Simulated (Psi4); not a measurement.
# C3HN (cyanoacetylene): CAM-B3LYP/6-311+G(d,p) (sweep point 7)

What is the energy change on altering one bond length of C3HN (cyanoacetylene) at CAM-B3LYP/6-311+G** (sweep point 7)? 

The calculation is run with Psi4 1.11.

## 1. The system as given

C3HN has 5 atoms, charge 0, and is taken as a singlet. As SMILES, `C#CC#N`. The shape is that of a PBE0-D4/def2-TZVP optimisation.

Bond lengths: C1–C2 1.201 Å, C2–C3 1.369 Å, C3–N4 1.154 Å, C1–H5 1.066 Å. Angles: C1–C2–C3 180.0°, C2–C3–N4 180.0°, C2–C1–H5 179.9°.

## 2. The energy at CAM-B3LYP/6-311+G(d,p) (sweep point 7)

input.inp reads:

```
memory 1.6 GB

molecule {
  C     -0.137800     1.253000     0.148800
  C     -0.000300     0.068900     0.002100
  C      0.157500    -1.280600    -0.165000
  N      0.291100    -2.418400    -0.305600
  H     -0.260600     2.303500     0.278300
  symmetry c1
}

set basis 6-311+G**
set puream true
set scf_type pk
set dft_radial_points 99
set dft_spherical_points 590

energy_value = energy('cam-b3lyp')
print_variables()
```

Run with:

```console
psi4 input.inp input.out -n 1
```

input.out:

```text
[...]
  Running in c1 symmetry.
[...]
  Nuclear repulsion =   77.250015080974137
[...]
  Multiplicity = 1
[...]
  Nalpha       = 13
  Nbeta        = 13
[...]
    Number of basis functions: 94
[...]
   @RKS iter   1:  -169.36917737950549   -8.96498e-01   6.36432e-03 DIIS/ADIIS
[...]
   @RKS iter   8:  -169.52948191051209   -3.54091e-07   6.03918e-07 DIIS
[...]
    Orbital Energies [Eh]
    ---------------------
    Doubly Occupied:
       1A    -14.422719     2A    -10.323282     3A    -10.312722
       4A    -10.308785     5A     -1.025196     6A     -0.903989
       7A     -0.766823     8A     -0.639814     9A     -0.483615
      10A     -0.483615    11A     -0.467605    12A     -0.381924
      13A     -0.381924
[...]
  @RKS Final Energy:  -169.52948191051209
   => Energetics <=
    Nuclear Repulsion Energy =             77.2500150809741370
    One-Electron Energy =                -380.0709782581913032
    Two-Electron Energy =                 150.3471701418111195
    DFT Exchange-Correlation Energy =     -17.0556888751060569
    Empirical Dispersion Energy =           0.0000000000000000
    VV10 Nonlocal Energy =                  0.0000000000000000
    Total Energy =                       -169.5294819105120894
[...]
 Multipole Moments:
 ------------------------------------------------------------------------------------
     Multipole            Electronic (a.u.)      Nuclear  (a.u.)        Total (a.u.)
 ------------------------------------------------------------------------------------
 L = 1.  Multiply by 2.5417464519 to convert [e a0] to [Debye]
 Dipole X            :          0.1394469           -0.3192847           -0.1798378
 Dipole Y            :         -1.1986614            2.7353105            1.5366491
 Dipole Z            :         -0.1482633            0.3381480            0.1898846
 Magnitude           :                                                    1.5587458
[...]
```

Run time: 12 s. Hardware: 1 thread of Intel Xeon 6975P-C (Granite Rapids), shared host; peak memory 0.76 GiB.

## 3. The distorted shape, same level

c3hn.dat reads:

```
memory 1600 MB

molecule geom {
  0 1
  C     -0.247801     2.200291     0.266161
  C     -0.000300     0.068900     0.002100
  C      0.157500    -1.280600    -0.165000
  N      0.291100    -2.418400    -0.305600
  H     -0.370601     3.250791     0.395661
  units angstrom
  symmetry c1
}

set globals {
  basis 6-311+G**
  puream true
  scf_type pk
  dft_radial_points 99
  dft_spherical_points 590
}

E = energy("cam-b3lyp")
```

Run with:

```console
psi4 -i c3hn.dat -o c3hn.out -n 1
```

c3hn.out:

```text
[...]
  Running in c1 symmetry.
[...]
  Nuclear repulsion =   66.230457530256913
[...]
  Multiplicity = 1
[...]
  Nalpha       = 13
  Nbeta        = 13
[...]
    Number of basis functions: 94
[...]
   @RKS iter   1:  -168.09655008078877   -2.56061e-01   1.24484e-02 ADIIS/DIIS
[...]
   @RKS iter  16:  -169.08031837897278    2.20334e-07   4.26371e-07 DIIS
[...]
    Orbital Energies [Eh]
    ---------------------
    Doubly Occupied:
       1A    -14.439023     2A    -10.436899     3A    -10.429103
       4A    -10.343528     5A     -1.042000     6A     -0.851047
       7A     -0.771704     8A     -0.539828     9A     -0.482776
      10A     -0.482772    11A     -0.478770    12A     -0.310779
      13A     -0.310774
[...]
  @RKS Final Energy:  -169.08031837897278
   => Energetics <=
    Nuclear Repulsion Energy =             66.2304575302569134
    One-Electron Energy =                -357.3158082124986095
    Two-Electron Energy =                 138.7306269963245313
    DFT Exchange-Correlation Energy =     -16.7255946930556014
    Empirical Dispersion Energy =           0.0000000000000000
    VV10 Nonlocal Energy =                  0.0000000000000000
    Total Energy =                       -169.0803183789727768
[...]
 Multipole Moments:
 ------------------------------------------------------------------------------------
     Multipole            Electronic (a.u.)      Nuclear  (a.u.)        Total (a.u.)
 ------------------------------------------------------------------------------------
 L = 1.  Multiply by 2.5417464519 to convert [e a0] to [Debye]
 Dipole X            :          0.2090184           -0.3961924           -0.1871740
 Dipole Y            :         -1.7943446            3.3976133            1.6032688
 Dipole Z            :         -0.2219353            0.4202014            0.1982661
 Magnitude           :                                                    1.6262885
[...]
```

Run time: 20 s. Hardware: 1 thread of Intel Xeon 6975P-C (Granite Rapids), shared host; peak memory 0.74 GiB.

## 4. Summary of results

At CAM-B3LYP/6-311+G** (sweep point 7):

| quantity | value |
| --- | --- |
| first shape: total energy | -169.52948 Eh |
| first shape: dipole moment | 3.96 D |
| first shape: HOMO energy | -10.39 eV |
| first shape: LUMO energy | -0.55 eV |
| first shape: HOMO–LUMO gap | 9.84 eV |
| distorted shape: total energy | -169.08032 Eh |
| distorted shape: dipole moment | 4.13 D |
| distorted shape: HOMO energy | -8.46 eV |
| distorted shape: LUMO energy | -4.15 eV |
| distorted shape: HOMO–LUMO gap | 4.31 eV |
| energy change with the C1–C2 bond stretched from 1.201 to 2.162 Å | 12.222 eV |

In words: With the C1–C2 bond stretched from 1.201 to 2.162 Å the energy rises by 12.22 eV (282 kcal/mol). The first shape isn't relaxed at this level, so the change isn't measured from a minimum. A restricted reference can't describe the breaking bond well at this length.
